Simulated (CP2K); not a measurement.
# CH2F2S (SMILES FC(F)S): PM3

What is the energy difference between two shapes of CH2F2S at PM3? 

The results are computed with CP2K 2026.2.

3 further runs of the same task are left out: 3 set aside as unsound or not needed.

**1. Starting point**

The species is CH2F2S (6 atoms), meant as a singlet with charge 0. SMILES: `FC(F)S`. The shape is that of a GFN2-xTB optimisation. This is one conformer, not always the lowest.

Bond lengths: F1–C2 1.335 Å, C2–F3 1.345 Å, C2–S4 1.839 Å, C2–H5 1.100 Å, S4–H6 1.333 Å. Angles: F1–C2–F3 107.6°, F1–C2–S4 109.4°, F3–C2–S4 110.7°, F1–C2–H5 109.2°, F3–C2–H5 108.7°, S4–C2–H5 111.1°, C2–S4–H6 93.5°.

**2. Energy and forces at PM3**

File job.py:

```python
import numpy as np
from ase import Atoms
from ase.calculators.cp2k import CP2K

atoms = Atoms(['F', 'C', 'F', 'S', 'H', 'H'],
              positions=[(1.040300, -0.600860, 1.185240),
                         (0.389560, -0.226250, 0.081340),
                         (-0.140920, -1.330530, -0.472970),
                         (-0.928750, 0.976240, 0.527530),
                         (1.104920, 0.215090, -0.628620),
                         (-1.465100, 0.966310, -0.692510)])
atoms.set_cell([14.6, 14.3, 13.9])
atoms.center()
cp2k_input = """
&FORCE_EVAL
 METHOD QUICKSTEP
 &DFT
  ! Quickstep
  &QS
   METHOD PM3
   EPS_DEFAULT 1.0E-10
   &SE
    &COULOMB
     CUTOFF [angstrom] 50
     RC_RANGE [angstrom] 0
    &END COULOMB
    &EXCHANGE
     CUTOFF [angstrom] 50
     RC_RANGE [angstrom] 0
    &END EXCHANGE
   &END SE
  &END QS
  &POISSON
   PERIODIC NONE
   POISSON_SOLVER ANALYTIC
  &END POISSON
  ! self-consistent field
  &SCF
   SCF_GUESS ATOMIC
   EPS_SCF 1.0E-06
   MAX_SCF 80
   ADDED_MOS 2
   &DIAGONALIZATION
    ALGORITHM STANDARD
   &END DIAGONALIZATION
   &MIXING
    METHOD DIRECT_P_MIXING
    ALPHA 0.4
   &END MIXING
  &END SCF
  ! extra output
  &PRINT
   &MOMENTS
    PERIODIC F
    REFERENCE COM
    MAX_MOMENT 1
   &END MOMENTS
   &MO ON
    ENERGIES T
    OCCUPATION_NUMBERS T
    NDIGITS 6
    &EACH
     QS_SCF 0
    &END EACH
    ADD_LAST NUMERIC
   &END MO
   &HIRSHFELD OFF
   &END HIRSHFELD
  &END PRINT
 &END DFT
 &SUBSYS
 &END SUBSYS
&END FORCE_EVAL
"""
cp2k = CP2K(command="cp2k.psmp -s", label="gas", inp=cp2k_input, basis_set=None, basis_set_file=None, potential_file=None, pseudo_potential=None, xc=None, cutoff=None, max_scf=None, charge=None, uks=False,
            force_eval_method=None, print_level="LOW", poisson_solver=None, stress_tensor=False)
atoms.calc = cp2k
e = atoms.get_potential_energy()
f = atoms.get_forces()
print(f"energy = {e:.6f} eV")
print("forces (eV/angstrom):")
for s, v in zip(atoms.get_chemical_symbols(), f):
    print(f"{s:2s} {v[0]:10.5f} {v[1]:10.5f} {v[2]:10.5f}")
```

Command:

```
$ OMP_NUM_THREADS=1 python job.py
```

The program printed:

```text
energy = -1215.789650 eV
forces (eV/angstrom):
F     0.76673   -0.95970    0.58108
C    -0.20879    0.68753   -0.29138
F     0.35386   -1.11059   -0.13398
S    -0.96440    1.12548   -0.25860
H     0.24855    0.01347   -0.15728
H    -0.19595    0.24381    0.26016
```

gas.out:

```text
CP2K| version string:                                       CP2K version 2026.2
 CP2K| Input file name                                                   gas.inp

 GLOBAL| Basis set file name                                           BASIS_SET
 GLOBAL| Potential file name                                           POTENTIAL
 GLOBAL| Coordinate file name                                      __STD_INPUT__
 GLOBAL| Method name                                                        CP2K
 GLOBAL| Project name                                                        gas
 GLOBAL| Run type                                                   ENERGY_FORCE
 GLOBAL| FFT library                                                       FFTW3
 GLOBAL| Diagonalization library                                       ScaLAPACK
 GLOBAL| Global print level                                                  LOW
 GLOBAL| Total number of message passing processes                             1
 GLOBAL| Number of threads for this process                                    1
 GLOBAL| CPU model name                                                  UNKNOWN

 GENERATE|  Preliminary Number of Bonds generated:                             0
 GENERATE|  Achieved consistency in connectivity generation.

[... 3 lines left out ...]
 *** WARNING in qs_kind_types.F:2264 :: Information provided in the input ***
[... 5 lines left out ...]
 *** WARNING in qs_kind_types.F:2264 :: Information provided in the input ***
[... 75 lines left out ...]
  *** SCF run converged in    17 steps ***
[... 9 lines left out ...]
  Heat of formation [kcal/mol]:                               -80.20776224686610
[... 14 lines left out ...]
 SE_DIPOLE| Moment [a.u.]          -0.10788554      -0.29480121       0.82916518
[... 1 line left out ...]
 SE_DIPOLE| Derivative [a.u.]       0.00000000       0.00000000       0.00000000
[... 27 lines left out ...]
 -------------------------------------------------------------------------------
```

Wall time 0.68 s (1 thread of Arm Neoverse V2, shared host).

**3. The distorted shape**

File job.py:

```python
import numpy as np
from ase import Atoms
from ase.calculators.cp2k import CP2K

atoms = Atoms(['F', 'C', 'F', 'S', 'H', 'H'],
              positions=[(1.042242, -0.547430, 1.290665),
                         (0.380731, -0.307549, 0.097838),
                         (-0.013875, -1.379788, -0.581822),
                         (-0.924027, 1.053392, 0.532543),
                         (1.084905, 0.255476, -0.636351),
                         (-1.540329, 1.061774, -0.684961)])
atoms.set_cell([14.6, 14.4, 14.0])
atoms.center()
template = """
&FORCE_EVAL
 METHOD Quickstep
 &DFT
  &QS
   METHOD PM3
   EPS_DEFAULT 1.0E-10
   &SE
    &COULOMB
     CUTOFF [angstrom] 50
     RC_RANGE [angstrom] 0
    &END COULOMB
    &EXCHANGE
     CUTOFF [angstrom] 50
     RC_RANGE [angstrom] 0
    &END EXCHANGE
   &END SE
  &END QS
  &POISSON
   PERIODIC NONE
   POISSON_SOLVER ANALYTIC
  &END POISSON
  &SCF
   SCF_GUESS ATOMIC
   EPS_SCF 1.0E-06
   MAX_SCF 80
   ADDED_MOS 2
   &DIAGONALIZATION
    ALGORITHM STANDARD
   &END DIAGONALIZATION
   &MIXING
    METHOD DIRECT_P_MIXING
    ALPHA 0.4
   &END MIXING
  &END SCF
  &PRINT
   &MOMENTS
    PERIODIC F
    REFERENCE COM
    MAX_MOMENT 1
   &END MOMENTS
   &MO ON
    ENERGIES T
    OCCUPATION_NUMBERS T
    NDIGITS 6
    &EACH
     QS_SCF 0
    &END EACH
    ADD_LAST NUMERIC
   &END MO
   &HIRSHFELD OFF
   &END HIRSHFELD
  &END PRINT
 &END DFT
 &SUBSYS
 &END SUBSYS
&END FORCE_EVAL
"""
calc = CP2K(command="cp2k.psmp -s", label="qs", inp=template, basis_set=None, basis_set_file=None, potential_file=None, pseudo_potential=None, xc=None, cutoff=None, max_scf=None, charge=None, uks=False,
            force_eval_method=None, print_level="LOW", poisson_solver=None, stress_tensor=False)
atoms.calc = calc
e = atoms.get_potential_energy()
f = atoms.get_forces()
print(f"energy = {e:.6f} eV")
print("forces (eV/angstrom):")
for s, v in zip(atoms.get_chemical_symbols(), f):
    print(f"{s:2s} {v[0]:10.5f} {v[1]:10.5f} {v[2]:10.5f}")
```

Command:

```
$ OMP_NUM_THREADS=1 python job.py
```

The program printed:

```text
energy = -1215.522616 eV
forces (eV/angstrom):
F    -0.88505   -1.07407   -2.08545
C     1.58425    3.56954    0.84350
F    -0.15710   -1.15178    0.72775
S    -0.23005   -0.67457   -0.91608
H    -0.45834   -0.72361    0.91122
H     0.14629    0.05449    0.51907
```

qs.out:

```text
CP2K| version string:                                       CP2K version 2026.2
 CP2K| Input file name                                                    qs.inp

 GLOBAL| Basis set file name                                           BASIS_SET
 GLOBAL| Potential file name                                           POTENTIAL
 GLOBAL| Coordinate file name                                      __STD_INPUT__
 GLOBAL| Method name                                                        CP2K
 GLOBAL| Project name                                                         qs
 GLOBAL| Run type                                                   ENERGY_FORCE
 GLOBAL| FFT library                                                       FFTW3
 GLOBAL| Diagonalization library                                       ScaLAPACK
 GLOBAL| Global print level                                                  LOW
 GLOBAL| Total number of message passing processes                             1
 GLOBAL| Number of threads for this process                                    1
 GLOBAL| CPU model name                                                  UNKNOWN

 GENERATE|  Preliminary Number of Bonds generated:                             0
 GENERATE|  Achieved consistency in connectivity generation.

[... 3 lines left out ...]
 *** WARNING in qs_kind_types.F:2264 :: Information provided in the input ***
[... 5 lines left out ...]
 *** WARNING in qs_kind_types.F:2264 :: Information provided in the input ***
[... 75 lines left out ...]
  *** SCF run converged in    17 steps ***
[... 9 lines left out ...]
  Heat of formation [kcal/mol]:                               -74.04982227776337
[... 14 lines left out ...]
 SE_DIPOLE| Moment [a.u.]          -0.00766335      -0.12665054       0.85889350
[... 1 line left out ...]
 SE_DIPOLE| Derivative [a.u.]       0.00000000       0.00000000       0.00000000
[... 27 lines left out ...]
 -------------------------------------------------------------------------------
```

Wall time 0.68 s (1 thread of Arm Neoverse V2, shared host).

**4. Results**

Level: PM3.

```
                              quantity           value
             first shape: total energy    -44.67945 Eh
            first shape: dipole moment          2.25 D
              first shape: HOMO energy       -10.11 eV
              first shape: LUMO energy        -0.88 eV
            first shape: HOMO–LUMO gap         9.23 eV
        first shape: heat of formation  -80.2 kcal/mol
         distorted shape: total energy    -44.66964 Eh
        distorted shape: dipole moment          2.21 D
          distorted shape: HOMO energy       -10.01 eV
          distorted shape: LUMO energy        -1.04 eV
        distorted shape: HOMO–LUMO gap         8.97 eV
    distorted shape: heat of formation  -74.0 kcal/mol
energy change with the atoms displaced        0.267 eV
```

What this shows: With the atoms displaced the energy rises by 0.27 eV (25.8 kJ/mol). The first shape isn't relaxed at this level, so the change isn't measured from a minimum.
